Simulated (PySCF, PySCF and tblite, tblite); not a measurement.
# C₅H₈O: conformers and averaged spectra, part 3 of 3

PySCF and tblite. Atoms count from 0.

### 12 Excited states, conformer 1: B3LYP/def2-SVPD in chloroform

Job settings and geometry (Å):

```
{"job": {"xc": "B3LYP", "basis": "def2-SVPD", "nstates": 6, "ntriplets": 0, "solvent": "chloroform", "kind": "uv"}, "charge": 0, "multiplicity": 1}
C      2.733005     0.066544    -0.071709
C      1.530670    -0.493137    -0.099948
C      0.295612     0.327114    -0.069351
O      0.313488     1.534684    -0.019392
C     -0.983747    -0.482977    -0.106056
C     -2.227321     0.393315    -0.071378
H      2.824585     1.139977    -0.025591
H      3.643861    -0.507238    -0.093032
H      1.402602    -1.565470    -0.145825
H     -0.970895    -1.168348     0.746174
H     -0.967637    -1.093524    -1.013329
H     -3.127756    -0.215145    -0.101400
H     -2.236642     0.992858     0.835280
H     -2.230504     1.070873    -0.921387
```

Output:

```text
coarse grid: 11480 points
cycle   1  E = -270.1811419627  dE =  6.401e-01  |g| = 8.025e-01  |ddm| = 6.693e+00
cycle   2  E = -269.7752684026  dE =  4.059e-01  |g| = 1.630e+00  |ddm| = 3.090e+00
cycle   3  E = -270.3078672361  dE = -5.326e-01  |g| = 1.901e-01  |ddm| = 2.313e+00
cycle   4  E = -270.3163374928  dE = -8.470e-03  |g| = 5.132e-02  |ddm| = 3.429e-01
cycle   5  E = -270.3169567726  dE = -6.193e-04  |g| = 9.465e-03  |ddm| = 9.616e-02
cycle   6  E = -270.3169770775  dE = -2.030e-05  |g| = 3.170e-03  |ddm| = 2.383e-02
cycle   7  E = -270.3169793554  dE = -2.278e-06  |g| = 9.473e-04  |ddm| = 6.390e-03
final grid: 110224 points
cycle   8  E = -270.3755464678  dE = -3.840e-05  |g| = 6.204e-03  |ddm| = 1.810e-01
cycle   9  E = -270.3755317898  dE =  1.468e-05  |g| = 1.054e-02  |ddm| = 2.272e-02
cycle  10  E = -270.3755548658  dE = -2.308e-05  |g| = 1.907e-03  |ddm| = 1.397e-02
cycle  11  E = -270.3755556065  dE = -7.407e-07  |g| = 1.060e-04  |ddm| = 2.356e-03
cycle  12  E = -270.3755556081  dE = -1.653e-09  |g| = 7.170e-05  |ddm| = 3.646e-04
cycle  13  E = -270.3755556095  dE = -1.348e-09  |g| = 1.094e-05  |ddm| = 1.317e-04
cycle  14  E = -270.3755556095  dE = -1.819e-11  |g| = 7.066e-06  |ddm| = 3.254e-05
converged SCF energy = -270.3755556095

Static polarisability (au): isotropic 79.410, principal 57.453 78.249 102.527

Singlet excitations
state   eV       nm        f      main configurations
  1   3.7881    327.3   0.00005   H->L 0.98
  2   5.7667    215.0   0.33713   H-1->L 0.96
  3   6.8212    181.8   0.00697   H->L+1 0.96
  4   6.9052    179.6   0.00010   H->L+2 0.48, H-4->L 0.24, H-3->L 0.14
  5   6.9206    179.2   0.06372   H-2->L 0.95
  6   7.0159    176.7   0.00028   H-3->L 0.51, H->L+2 0.36, H-5->L 0.09
```

Run time: 19 s. Hardware: 1 thread of Arm Neoverse V1, shared host; peak memory 0.88 GiB.

This run: HOMO -7.21 eV, LUMO -1.88 eV; dipole 3.52 D; S1 3.79 eV.

### 13 Excited states, conformer 2: B3LYP/def2-SVPD in chloroform

Job settings and geometry (Å):

```
{"job": {"xc": "B3LYP", "basis": "def2-SVPD", "nstates": 6, "ntriplets": 0, "solvent": "chloroform", "kind": "uv"}, "charge": 0, "multiplicity": 1}
C      2.347759     0.007219    -0.307323
C      1.494811     0.943312     0.085479
C      0.021365     0.810039     0.168181
O     -0.657026     1.741023     0.539069
C     -0.576883    -0.524073    -0.227961
C     -2.093733    -0.524695    -0.093414
H      2.035203    -0.976564    -0.614894
H      3.408647     0.193989    -0.336748
H      1.853587     1.919843     0.385620
H     -0.138902    -1.297663     0.407218
H     -0.287300    -0.735794    -1.260025
H     -2.379009    -0.317657     0.934902
H     -2.525938     0.248872    -0.723088
H     -2.503259    -1.488324    -0.386092
```

Output:

```text
coarse grid: 11480 points
cycle   1  E = -270.1832654841  dE =  6.365e-01  |g| = 7.972e-01  |ddm| = 6.390e+00
cycle   2  E = -269.7891536584  dE =  3.941e-01  |g| = 1.608e+00  |ddm| = 3.254e+00
cycle   3  E = -270.3082765046  dE = -5.191e-01  |g| = 1.922e-01  |ddm| = 2.431e+00
cycle   4  E = -270.3169520556  dE = -8.676e-03  |g| = 5.216e-02  |ddm| = 3.650e-01
cycle   5  E = -270.3175721730  dE = -6.201e-04  |g| = 1.311e-02  |ddm| = 9.252e-02
cycle   6  E = -270.3176100383  dE = -3.787e-05  |g| = 5.292e-03  |ddm| = 2.938e-02
cycle   7  E = -270.3176168562  dE = -6.818e-06  |g| = 1.337e-03  |ddm| = 8.829e-03
final grid: 110224 points
cycle   8  E = -270.3758016583  dE = -4.329e-05  |g| = 6.913e-03  |ddm| = 1.662e-01
cycle   9  E = -270.3757848097  dE =  1.685e-05  |g| = 1.139e-02  |ddm| = 2.788e-02
cycle  10  E = -270.3758121484  dE = -2.734e-05  |g| = 2.216e-03  |ddm| = 1.451e-02
cycle  11  E = -270.3758131319  dE = -9.836e-07  |g| = 1.345e-04  |ddm| = 2.630e-03
cycle  12  E = -270.3758131348  dE = -2.839e-09  |g| = 8.272e-05  |ddm| = 4.467e-04
cycle  13  E = -270.3758131365  dE = -1.683e-09  |g| = 2.686e-05  |ddm| = 1.497e-04
cycle  14  E = -270.3758131366  dE = -1.757e-10  |g| = 8.542e-06  |ddm| = 5.947e-05
converged SCF energy = -270.3758131366

Static polarisability (au): isotropic 79.789, principal 57.197 78.564 103.604

Singlet excitations
state   eV       nm        f      main configurations
  1   3.8010    326.2   0.00016   H->L 0.98
  2   5.9001    210.1   0.35623   H-1->L 0.93
  3   6.7434    183.9   0.00016   H-3->L 0.44, H-4->L 0.41, H->L+3 0.09
  4   6.8863    180.0   0.03183   H-2->L 0.53, H->L+1 0.45
  5   6.9794    177.6   0.09709   H->L+1 0.51, H-2->L 0.42
  6   7.0301    176.4   0.00035   H-4->L 0.54, H-3->L 0.45
```

Wall time 19 s (1 thread of Arm Neoverse V1, shared host); peak memory 0.88 GiB.

In short: HOMO -7.25 eV, LUMO -1.89 eV; dipole 4.20 D; S1 3.80 eV.

### 14 Excited states, conformer 3: B3LYP/def2-SVPD in chloroform

Job settings and geometry (Å):

```
{"job": {"xc": "B3LYP", "basis": "def2-SVPD", "nstates": 6, "ntriplets": 0, "solvent": "chloroform", "kind": "uv"}, "charge": 0, "multiplicity": 1}
C      1.855677     0.585184     0.006399
C      1.419147    -0.647070     0.228740
C      0.185326    -1.024356     0.954130
O      0.018335    -2.165131     1.324662
C     -0.859045     0.047671     1.181930
C     -1.553327     0.405955    -0.133468
H      1.326651     1.463054     0.337332
H      2.781569     0.765019    -0.515048
H      2.002813    -1.499600    -0.095383
H     -0.395117     0.934296     1.615161
H     -1.594471    -0.342481     1.887376
H     -0.841895     0.799260    -0.855559
H     -2.023745    -0.476527    -0.560722
H     -2.322596     1.154253     0.042605
```

Output:

```text
coarse grid: 11480 points
cycle   1  E = -270.1833372505  dE =  6.313e-01  |g| = 7.919e-01  |ddm| = 6.112e+00
cycle   2  E = -269.7947616780  dE =  3.886e-01  |g| = 1.600e+00  |ddm| = 2.662e+00
cycle   3  E = -270.3051989527  dE = -5.104e-01  |g| = 1.968e-01  |ddm| = 1.860e+00
cycle   4  E = -270.3142911896  dE = -9.092e-03  |g| = 5.457e-02  |ddm| = 3.696e-01
cycle   5  E = -270.3149853189  dE = -6.941e-04  |g| = 1.244e-02  |ddm| = 9.657e-02
cycle   6  E = -270.3150192917  dE = -3.397e-05  |g| = 5.152e-03  |ddm| = 2.686e-02
cycle   7  E = -270.3150256322  dE = -6.340e-06  |g| = 1.453e-03  |ddm| = 8.531e-03
final grid: 110224 points
cycle   8  E = -270.3734533831  dE = -4.060e-05  |g| = 6.972e-03  |ddm| = 1.474e-01
cycle   9  E = -270.3734319374  dE =  2.145e-05  |g| = 1.235e-02  |ddm| = 2.365e-02
cycle  10  E = -270.3734640448  dE = -3.211e-05  |g| = 2.039e-03  |ddm| = 1.429e-02
cycle  11  E = -270.3734648817  dE = -8.368e-07  |g| = 1.782e-04  |ddm| = 2.297e-03
cycle  12  E = -270.3734648875  dE = -5.793e-09  |g| = 9.419e-05  |ddm| = 5.144e-04
cycle  13  E = -270.3734648894  dE = -1.981e-09  |g| = 3.923e-05  |ddm| = 1.920e-04
cycle  14  E = -270.3734648898  dE = -3.986e-10  |g| = 7.455e-06  |ddm| = 7.428e-05
converged SCF energy = -270.3734648898

Static polarisability (au): isotropic 79.775, principal 61.110 77.844 100.372

Singlet excitations
state   eV       nm        f      main configurations
  1   3.7367    331.8   0.00093   H->L 0.98
  2   5.9022    210.1   0.33888   H-1->L 0.93
  3   6.5878    188.2   0.01313   H-2->L 0.71
  4   6.7515    183.6   0.01818   H->L+1 0.49, H->L+2 0.27, H-2->L 0.17
  5   7.0045    177.0   0.04106   H-3->L 0.67, H-4->L 0.15
  6   7.0433    176.0   0.01536   H->L+2 0.48, H->L+1 0.40
```

It took 20 s on 1 thread of Arm Neoverse V1, shared host; peak memory 0.88 GiB.

In short: HOMO -7.18 eV, LUMO -1.91 eV; dipole 4.36 D; S1 3.74 eV.

### 15 Averages: properties at wB97X-D/pcSseg-1 in chloroform

Job settings and geometry (Å):

```
{"job": {"study": "conf", "smiles": "C=CC(=O)CC", "search": {"seed": 802, "n_embed": 90, "ff_keep": 18, "window": 3.0, "nmax": 5, "temps": [250, 273.15, 298.15, 323.15, 373.15], "t_ref": 298.15, "order": 0.001}, "level": {"nmr": {"xc": "wB97X-D", "basis": "pcSseg-1", "solvent": "chloroform"}, "sp": {"xc": "B3LYP", "basis": "def2-TZVP", "solvent": "chloroform"}, "j": {"xc": "B3LYP", "basis": {"default": "6-31G*", "H": "pcJ-1"}, "nuclei": ["H", "F", "P", "Si", "B"]}, "uv": {"xc": "B3LYP", "basis": "def2-SVPD", "nstates": 6, "ntriplets": 0, "solvent": "chloroform"}}, "kind": "conf"}, "charge": 0, "multiplicity": 1}
C      2.347759     0.007219    -0.307323
C      1.494811     0.943312     0.085479
C      0.021365     0.810039     0.168181
O     -0.657026     1.741023     0.539069
C     -0.576883    -0.524073    -0.227961
C     -2.093733    -0.524695    -0.093414
H      2.035203    -0.976564    -0.614894
H      3.408647     0.193989    -0.336748
H      1.853587     1.919843     0.385620
H     -0.138902    -1.297663     0.407218
H     -0.287300    -0.735794    -1.260025
H     -2.379009    -0.317657     0.934902
H     -2.525938     0.248872    -0.723088
H     -2.503259    -1.488324    -0.386092
```

Output:

```text
conformer  sym    E(xTB)   E(DFT)   G(298.15 K)  weight  dipole/D
    1     Cs      0.000    0.234    0.075   0.4131    3.409
    2     Cs      0.846    0.000    0.000   0.4686    4.038
    3     C1      1.205    0.924    0.816   0.1183    4.178

mean shielding (ppm) by class
class atoms           250 K   273.15 K   298.15 K   323.15 K   373.15 K
  0 C  0             46.839      46.82     46.798     46.778     46.738
  1 C  1             42.747     42.778     42.806     42.831     42.869
  2 C  2            -22.839    -22.898    -22.961    -23.023    -23.138
  3 O  3           -271.466   -271.788   -272.168   -272.564   -273.351
  4 C  4            149.747    149.713    149.684    149.661    149.628
  5 C  5            177.107    176.999    176.887     176.78    176.584
  6 H  6             24.976     24.979     24.982     24.984      24.99
  7 H  7             25.301     25.299     25.297     25.295      25.29
  8 H  8             25.245     25.249     25.253     25.258     25.266
  9 H  9,10          29.095     29.096     29.098     29.099     29.101
 10 H  11,12,13      30.677     30.673      30.67     30.667     30.661
```

The search (ETKDG and KDG, MMFF94s, GFN2-xTB) embedded 90 structures, kept 3 distinct ones after the force field and 3 after xTB; 3 were carried on (window 3.0 kcal/mol at the search's own energies). Energies: B3LYP/def2-TZVP in chloroform with D3(BJ).

Conformer by conformer (298 K):

```csv
no.,group,mirror pair,ΔE xTB,ΔE DFT,ΔG,weight (%),μ (D),C0–C1–C2–O3 (°),O3–C2–C4–C5 (°),"A, B, C (GHz)"
1,Cs,no,0.00,0.23,0.07,41.3,3.41,0,0,"9.57, 2.14, 1.79"
2,Cs,no,0.85,0.00,0.00,46.9,4.04,-180,0,"6.61, 2.51, 1.86"
3,C1,yes,1.21,0.92,0.82,11.8,4.18,-165,-107,"4.17, 3.46, 2.14"
```

Energies in kcal/mol. ΔG holds xTB vibrations and rotation, symmetry numbers and mirror pairs.

Weights (%) by temperature:

| no. | 250 K | 273 K | 298 K | 323 K | 373 K |
| --- | --- | --- | --- | --- | --- |
| 2 | 49.6 | 48.2 | 46.9 | 45.6 | 43.5 |
| 1 | 41.9 | 41.6 | 41.3 | 40.9 | 40.1 |
| 3 | 8.6 | 10.2 | 11.8 | 13.4 | 16.4 |

Other ways of weighting, at the same temperature:

| scheme | 2 | 1 | 3 | mean μ (D) |
| --- | --- | --- | --- | --- |
| DFT free energy | 47 | 41 | 12 | 3.79 |
| DFT energy, symmetry counted | 48 | 32 | 20 | 3.86 |
| DFT energy alone | 53 | 36 | 11 | 3.83 |
| xTB energy, symmetry counted | 16 | 67 | 17 | 3.64 |
| xTB free energy | 14 | 77 | 9 | 3.57 |
| lowest conformer only | 100 | 0 | 0 | 4.04 |
| equal weights | 33 | 33 | 33 | 3.88 |
| conformers found from three starts alone | 0 | 100 | 0 | 3.41 |

Shifts against references run at the same level (¹H TMS 31.81, ¹³C TMS 187.7 ppm of shielding), by class of atoms, at 298 K:

```csv
atoms,environment,no. 2,no. 1,no. 3,average
C2,ketone carbonyl carbon,211.2,209.0,214.5,210.7
C1,α carbon of a C=C–C=O unit,147.2,142.4,144.6,144.9
C0,β carbon of a C=C–C=O unit,141.2,140.2,142.3,140.9
C4,sp3 CH2 α to a carbonyl,34.4,42.3,37.7,38.0
C5,methyl carbon,9.9,10.2,16.7,10.8
H6,hydrogen on a β carbon of a C=C–C=O unit,6.72,7.02,6.62,6.83
H8,hydrogen on an α carbon of a C=C–C=O unit,6.43,6.80,6.25,6.56
H7,hydrogen on a β carbon of a C=C–C=O unit,6.68,6.27,6.72,6.52
"H9, H10",hydrogen on an sp3 CH2 α to a carbonyl,2.79,2.63,2.69,2.71
"H11, H12, H13",hydrogen on a methyl carbon,1.12,1.12,1.32,1.14
O3,ketone oxygen,-292.6 (σ),-239.7 (σ),-304.6 (σ),-272.2 (σ)
```

Couplings (Hz, B3LYP/6-31G*+pcJ-1; one pair named for each class), from conformers that hold 100 % of the weight:

```csv
pair,bonds,no. 2,no. 1,no. 3,average
H9–H10,2,-18.8,-19.9,-12.3,-18.5
H11–H12,2,-13.8,-13.9,-13.9,-13.9
H6–H8,3,18.3,16.6,18.4,17.6
H7–H8,3,12.9,11.0,13.0,12.1
H9–H11,3,7.2,7.0,8.2,7.2
```

Effective distances for nuclear Overhauser effects, ⟨r⁻⁶⟩^(−1/6) over all pairs of two classes (Å): H6···H7 1.83; H7···H8 2.45; H9···H11 2.62; H6···H9 2.65; H8···H9 2.91; H6···H8 3.07; H6···H11 4.05; H7···H9 4.18.

Lowest and brightest singlet by conformer (B3LYP/def2-SVPD in chloroform): no. 2 3.80 and 5.90 eV; no. 1 3.79 and 5.77 eV; no. 3 3.74 and 5.90 eV.

### 16 Outcome

The summary covers parts 1 to 3.

```
                                            quantity                                                value
                                          conformers  3; the first in weight is no. 2 (Cs), 47 % at 298 K
                             root-mean-square dipole                                               3.81 D
averaged ¹³C shifts (wB97X-D/pcSseg-1 in chloroform)                  210.7, 144.9, 140.9, 38.0, 10.8 ppm
 averaged ¹H shifts (wB97X-D/pcSseg-1 in chloroform)                     6.83, 6.56, 6.52, 2.71, 1.14 ppm
```

**Reading.** At 298 K conformer 2 holds 47 % of the ensemble (50 % at 250 K, 44 % at 373 K). xTB puts no. 1 lowest, DFT no. 2. Among conformers over 5 %, C4 differs by 8.0 ppm, while the average moves by 0.1 ppm from 250 to 373 K.
